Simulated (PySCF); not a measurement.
Assigning NMR signals

Atoms are numbered as in `[N:1]#[C:2][CH:3]1[CH2:4][CH2:5]1`. Each H is labelled by its parent atom. Ha(C4), Ha(C5) are cis to C2 on the ring; Hb(C4), Hb(C5) are trans to C2 on the ring.

[PySCF 2.14.0 with density-fitted response routines: B3LYP/pcJ-1 coupling constants (spin–dipole term only in couplings to heteroatoms); PBE0-D3(BJ)/def2-SVP geometry; PBE/pcSseg-2 with gauge-including orbitals; no solvent; non-relativistic Hamiltonian; one averaged value for each set of equivalent atoms; one computed conformer]

References, each an isolated molecule treated in the same way: 13C (σ = 179.39 ppm) and 1H (σ = 31.18 ppm) vs TMS.

Task: Assign these signals to the numbered atoms. 13C{1H} NMR (computed): δ 126.4 (C), 10.3 (CH2), -0.7 (CH).

Result: 
| δ (ppm) | atoms | environment | reason |
| --- | --- | --- | --- |
| 126.4 | C2 | nitrile carbon | typical of a nitrile |
| 10.3 | C4/C5 | three-membered-ring carbon | carbons of three-membered rings are unusually shielded |
| -0.7 | C3 | three-membered-ring carbon | – |

Task: Assign these signals to the numbered atoms. 1H NMR (600 MHz, computed): δ 1.18 (tt, J = 9.8, 5.9 Hz, 1H), 0.93 (m, 2H), 0.82 (m, 2H).

Result: 
| δ (ppm) | atoms | environment | reason |
| --- | --- | --- | --- |
| 1.18 | H(C3) | hydrogen on a three-membered-ring carbon | cyclopropane-type protons are shielded by the ring |
| 0.93 | Ha(C4)/Ha(C5) | hydrogen on a three-membered-ring carbon | – |
| 0.82 | Hb(C4)/Hb(C5) | hydrogen on a three-membered-ring carbon | – |

Ha(C4)/Ha(C5) and Hb(C4)/Hb(C5) lie closer than the usual error of such a calculation, so a measured spectrum could show them in the other order.

Splittings below 1 Hz are ignored in the labels, and close J values are merged. Couplings among chemically equivalent protons are left out too, so labels in AA′BB′ or AA′XX′ sets are apparent multiplicities. Unscaled 3J(H,H) at this level run about 10 % above measured values. Shifts are as computed, not scaled to solution data. Of 1211 compounds with measured shifts, 218 miss one by over three times the rms of a fit or turn the order of signals round; such compounds aren't used in these exercises.

Wall time of the runs with 10 atoms in the input: B3LYP/pcJ-1 indirect spin-spin coupling, 9.4 s; PBE/pcSseg-2 NMR shielding, 24 s. They ran on one thread of AMD EPYC 9R45. This isn't a like-for-like benchmark. The hosts were shared with other jobs.
